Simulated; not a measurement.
in.yaml

```yaml
crystal:
  periodic: [false, false, false]
  atoms:
    - {symbol: Si, position_ang: [0.000000, 0.000000, 0.000000]}
    - {symbol: N, position_ang: [0.000000, 0.000000, 2.552000]}
basis:
  gaussian: {orbitals: cc-pVDZ}
magnetization: {spin_polarized: false, initial_magnetization: 3}
correlation: {method: ccsdtq, electrons: outside_noble_gas}
```

```sh
$ dft run in.yaml --threads 2 --pin off --events-out ev --progress --plain --max-ram 49920MiB --backend cuda --devices 0, --max-vram 37GiB
```

Problem. Roughly how long does this take on 2 threads of AMD EPYC 7R13 with a shared H100 80 GB, shared host, and how much host memory?

Solution. 67 s wall and 0.85 GiB.

```
566 factors; integrals over basis functions are off by at most 1.3e-7 eV
mean field evaluation 1: about -9337.3448 eV, gradient 1.2e1 eV
mean field evaluation 2: about -9337.3561 eV, gradient 1.2e1 eV
mean field evaluation 4: about -9337.9002 eV, gradient 9.2e0 eV
mean field evaluation 8: about -9338.3821 eV, gradient 1.1e0 eV
mean field evaluation 16: about -9338.4012 eV, gradient 8.2e-6 eV
mean field evaluation 32: about -9336.9209 eV, gradient 7.2e-1 eV
mean field evaluation 64: about -9334.5738 eV, gradient 7.4e0 eV
mean field evaluation 96: about -9335.4277 eV, gradient 1.0e0 eV
mean field evaluation 128: about -9338.2892 eV, gradient 1.2e0 eV
mean field evaluation 160: about -9336.9340 eV, gradient 4.6e-2 eV
...
cycle  36  -6.21160557 eV  change    3.0e-6 eV  update   3.1e-6
cycle  37  -6.21160331 eV  change    2.3e-6 eV  update   3.7e-6
cycle  38  -6.21160147 eV  change    1.8e-6 eV  update   1.7e-6
cycle  39  -6.21160017 eV  change    1.3e-6 eV  update   2.5e-6
cycle  40  -6.21159987 eV  change    3.0e-7 eV  update   1.5e-6
cycle  41  -6.21159889 eV  change    9.9e-7 eV  update   6.5e-7
cycle  42  -6.21159864 eV  change    2.4e-7 eV  update   5.0e-7
cycle  43  -6.21159814 eV  change    5.0e-7 eV  update   5.4e-7
cycle  44  -6.21159778 eV  change    3.5e-7 eV  update   3.8e-7
cycle  45  -6.21159745 eV  change    3.4e-7 eV  update   2.0e-7
Total energy: -9344.61280112 eV, -343.4081864352 hartree
```

For the same geometry and basis full CI lies 0.7 meV lower.
